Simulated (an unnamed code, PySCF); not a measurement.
Dimer: H2O (SMILES O) (first 3 atoms) with C2H2 (SMILES C#C); geometry from B3LYP-D3(BJ)/def2-TZVP, rigid monomers moved along the line of their centres of mass till O1···H6 is 2.48 Å.
(charge 0, multiplicity 1):
```xyz
7

O      0.085    -0.311    -0.110
H      0.944    -0.138    -0.509
H     -0.540     0.245    -0.587
C     -0.064    -0.104     3.424
C     -0.097     0.041     4.613
H     -0.033    -0.227     2.362
H     -0.128     0.166     5.668
```

Interaction energies are E(AB) − E(A) − E(B) at the monomers' geometry in the complex; basis-set methods are counterpoise corrected.

Correlated levels freeze the cores. CBS: X⁻³ extrapolation of the correlation energy, Hartree–Fock from the larger set.

Codes used: the unnamed code with Gaussian orbitals; PySCF for the dispersion terms. Values without a source in brackets are computed.

PBE/def2-TZVPPD gives -10.0 kJ/mol for the interaction energy.

Task: How do the other levels lie against it? Give each less PBE: PBE-D3(BJ)/def2-TZVPPD, r2SCAN/def2-TZVPPD, PBE0/def2-TZVPPD, wB97M-V/def2-TZVPPD, MP2/CBS(aug-cc-pVDZ, aug-cc-pVTZ), CCSD(T)/CBS(aug-cc-pVDZ, aug-cc-pVTZ).

Result: PBE-D3(BJ)/def2-TZVPPD -1.3; r2SCAN/def2-TZVPPD 0.2; PBE0/def2-TZVPPD -0.2; wB97M-V/def2-TZVPPD -0.6; MP2/CBS(aug-cc-pVDZ, aug-cc-pVTZ) -0.6; CCSD(T)/CBS(aug-cc-pVDZ, aug-cc-pVTZ) -0.8 kJ/mol. 1 of 6 lie above PBE; the widest gap is to PBE-D3(BJ)/def2-TZVPPD.
